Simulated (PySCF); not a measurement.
Geometries of 2 isomers of C4H7NO, from PBE0-D3(BJ)/def2-SVP geometry optimisation, gas phase (PySCF 2.14.0). One conformer each, no zero-point energy, no frequencies.

Task: Which is lower in electronic energy at this level?
A.
```xyz
13
angstrom
C      2.560    0.273    0.111
C      1.427   -0.421   -0.028
N      0.152    0.121   -0.034
C     -0.987   -0.642   -0.184
C     -2.272    0.150   -0.160
O     -0.945   -1.844   -0.320
H      2.568    1.360    0.233
H      3.520   -0.243    0.104
H      1.411   -1.507   -0.151
H      0.055    1.123    0.075
H     -3.111   -0.538   -0.312
H     -2.396    0.665    0.806
H     -2.279    0.915   -0.952
```
B.
```xyz
13
angstrom
C      2.581   -0.110    0.435
C      1.451   -0.400   -0.210
C      0.153    0.171    0.256
O      0.060    0.914    1.217
N     -0.931   -0.207   -0.474
C     -2.247    0.271   -0.144
H      2.537    0.552    1.305
H      3.548   -0.511    0.123
H      1.454   -1.059   -1.086
H     -0.804   -0.814   -1.270
H     -2.352    1.351   -0.341
H     -2.456    0.113    0.926
H     -2.993   -0.271   -0.738
```

Result: A. That is N-vinylacetamide, `O=C(C)NC=C`, 5.9 kcal/mol below the other.

```csv
SMILES,atoms numbered as above,E (Eh),relative (kcal/mol),relative (kJ/mol),dipole (D)
C=CNC(C)=O,[CH2:1]=[CH:2][NH:3][C:4]([CH3:5])=[O:6],-286.08199,0.0,0.0,3.42
C=CC(=O)NC,[CH2:1]=[CH:2][C:3](=[O:4])[NH:5][CH3:6],-286.07254,5.9,24.8,3.56
```

Cost: of two timed runs behind this (PBE0-D3(BJ)/def2-SVP geometry optimisation; inputs of 13 atoms), the shorter took 28 s of wall time and the longer 41 s, on one thread of Arm Neoverse V1 (where recorded). Some hosts were shared, so the times are rough.
